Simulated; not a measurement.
The (117) face of germanium in a growth gas of 760 Torr H2 at 1200 K. For the counts of H on the top face that lie lowest in this gas, and for the bare face, the lowest of the starts tried (cell area 118.5 Å²). G₀ is the top face's excess energy a cell: the slab's energy less bulk crystal and ½ H2 at 0 K for each atom, less the H-closed bottom (half the excess of the slab with H on both faces). Vibrations of the surface, zero-point energies and the entropy of mixing on the surface are left out, and the structures are those that fit small cells.

The numbers are results of PBE (plane waves to 420 eV, PAW), not measurements.

| structure (named by its start) | H | G₀ (eV a cell) |
|---|---|---|
| 3 pairs of surface atoms bonded, no caps | 0 | 6.56 |
| 3 pairs of surface atoms bonded, H on all but both atoms of one pair (paired Ge atom of the top plane) | 6 | 3.91 |
| 3 pairs of surface atoms bonded, H on 7 of 8 dangling bonds, none on a Ge atom 1.6 Å lower (ends with 1.0 μB) | 7 | 3.63 |
| 3 pairs of surface atoms bonded, H on every dangling bond | 8 | 2.92 |
| unpaired: 0 pairs of surface atoms bonded, H on every dangling bond | 14 | 3.50 |

Gas data: H2 has Θ_rot = 85.35 K, σ = 2, Θ_vib = 5987 K.

Problem. Find the chemical potential of H in this gas, then the surface energy of each structure. Which one does the gas favour?

Solution. For an ideal gas μ = −kT ln(q_t q_r q_v) with q_t = (2πmkT/h²)^(3/2) kT/p, q_r = T/(σΘ_rot), q_v = 1/(1 − e^(−Θ_vib/T)); kT = 0.1034 eV. H2: q_t = 3660000, q_r = 7.03, q_v = 1.007, μ = -1.765 eV, so Δμ(H) = -0.883 eV. With γ = (G₀ − n_H Δμ(H))/A and 1 eV/Å² = 16.02 J/m²: 0 H: 0.89 J/m²; 6 H: 1.24 J/m²; 7 H: 1.33 J/m²; 8 H: 1.35 J/m²; 14 H: 2.14 J/m². Lowest: 3 pairs of surface atoms bonded, no caps, by 0.36 J/m².

Loss of hydrogen. The H-covered start (8 H) and the lowest bare one cross where Δμ(H) = (G₀(H) − G₀(bare))/n_H = -0.45 eV; at 760 Torr H2 the formula above reaches that value near 695 K. Above it the bare face is lower. The bare row is the best of small cells; a real clean face may reconstruct on a larger one and lie lower, which would bring the crossing down, and partly covered structures and the entropy of mixing smear the change over a range of temperature.
